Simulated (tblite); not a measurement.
Q: Write Cartesian coordinates for `C(C[C@@H](C)O)C` (2-pentanol) as optimised with GFN2-xTB.

A: 
```xyz
18
C5H12O angstrom
C      2.5257   -0.2928   -0.8252
C      1.4371   -0.0658    0.2158
C      0.0528    0.0118   -0.4231
C     -1.0472    0.2373    0.6155
C     -2.4110    0.4224   -0.0508
O     -1.0532   -0.8822    1.4816
H      3.5010   -0.3616   -0.3490
H      2.3444   -1.2154   -1.3724
H      2.5498    0.5293   -1.5382
H      1.4396   -0.8810    0.9401
H      1.6377    0.8629    0.7556
H      0.0249    0.8268   -1.1488
H     -0.1559   -0.9234   -0.9455
H     -0.8074    1.1450    1.1971
H     -2.3894    1.2712   -0.7285
H     -3.1824    0.5992    0.6977
H     -2.6712   -0.4718   -0.6128
H     -1.8040   -0.8056    2.0795
```

Orientation and origin are arbitrary. Atoms count from 1 in this order. Of the pairs four or more bonds apart, O6···H10 is among the closest relative to their van der Waals radii: 2.55 Å, 94 % of the sum of Bondi's values.

Bonds between heavy atoms (Å): C1–C2 1.523, C2–C3 1.527, C3–C4 1.530, C4–C5 1.529, C4–O6 1.415.

Structure optimised with GFN2-xTB, isolated species.

Point group: C1 (no symmetry element, even within 0.4 Å). Its GFN2-xTB frequencies are all real (lowest 84 cm⁻¹). One conformer, not necessarily the lowest (C1–C2–C3–C4 180°, C2–C3–C4–C5 176°, C3–C4–O6–H -174°).

These are computed values.
